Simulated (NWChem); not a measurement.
acetone (C3H6O); SMILES CC(C)=O

Computed with NWChem. All runs use the structure optimised with PBE-D3(BJ)/def2-SVP. Ions are spin-unrestricted doublets at the neutral geometry. Hybrids' shares of exact exchange are those that their runs print; pure functionals count as 0. The functionals differ in more than this share.

```csv
row,share of exact exchange,ΔSCF ionisation energy minus −ε(HOMO) (eV)
PBE/def2-SVP,0.00,3.98
B3LYP/def2-SVP,0.20,2.75
M06-2X/def2-SVP,0.54,withheld
Hartree-Fock/def2-SVP,1.00,-2.89
```

Fit a straight line of the last column on the one before it, predict the withheld value, and compare with the run.


1. Means of the 3 shown rows: x = 0.400, y = 1.280. Slope Σ(x − x̄)(y − ȳ)/Σ(x − x̄)² = -3.876/0.5600 = -6.921; intercept 4.048.
2. The shown rows scatter about the line by 0.064 (root mean square); the largest residual is +0.09, at B3LYP/def2-SVP.
3. At x = 0.54 (M06-2X/def2-SVP; inside the shown range) the line gives 0.31.
4. The run gives 1.03, +0.72 from the line, 11.2 times the scatter. The line crosses zero at a share of 0.58.
